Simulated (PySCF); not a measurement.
The vertical singlet excitations below were computed for one of the candidates. Level of theory: TDDFT PBE0/def2-SVPD, vertical, gas phase, core orbitals frozen in the response (PySCF). Geometries: PBE0-D3(BJ)/def2-SVP, one conformer each.

```csv
state,E (eV),λ (nm),f
S1,5.90,210.1,0.020
S2,6.65,186.4,0.0093
S3,7.28,170.4,0.165
S4,7.38,167.9,0.104
S5,7.64,162.3,0.031
S6,7.68,161.5,0.146
S7,7.82,158.6,0.027
S8,8.00,155.0,0.042
S9,8.07,153.6,0.023
S10,8.20,151.2,0.0081
```

Orbital energies (eV): HOMO-3 -10.54, HOMO-2 -9.68, HOMO-1 -7.62, HOMO -7.01, LUMO 0.16, LUMO+1 0.99, LUMO+2 1.55.

Question: Which structure fits? All have the formula C3H7N.
A. `C=CCN`
B. `CC(C)=N`
C. `C=NCC`

Answer: A. Its S1, at 5.90 eV, is the highest among the candidates; the nearest of the others has S1 at 5.53 eV. S1 is HOMO→LUMO (94%). Löwdin shares by element: HOMO nitrogen 57%, carbon 19% or more, hydrogen 7% or more (atoms not listed hold the other 18%); LUMO carbon 69%, hydrogen 5% or more (atoms not listed hold the other 25%). At the same level the other candidates give, for their lowest levels:
- `CC(C)=N`: 5.53 eV (f 0.002); 6.89 eV (f 0.039); 7.92 eV (f 0.001); 7.95 eV (f 0.043); 8.08 eV (f 0.104); T1 4.68 eV; HOMO -7.45, LUMO 0.09 eV
- `C=NCC`: 4.91 eV (f 0.001); 7.14 eV (f 0.041); 7.62 eV (f 0.068); 7.74 eV (f 0.099); 7.96 eV (f 0.130); T1 4.04 eV; HOMO -7.31, LUMO -0.36 eV

The values belong to the conformer `[CH2:1]=[CH:2][CH2:3][NH2:4]`: C1–C2–C3–N4 128°, H–N4–C3–C2 -68°, H–N4–C3–C2 174°.
Triplets come from the Tamm–Dancoff approximation.

Run times: 3 timed runs behind this (TDDFT PBE0/def2-SVPD; inputs of 11 atoms) took 20 to 48 s of wall time each, on one thread of Arm Neoverse N1 or Arm Neoverse V1 (where recorded). Some hosts were shared with other jobs, which can slow a run.
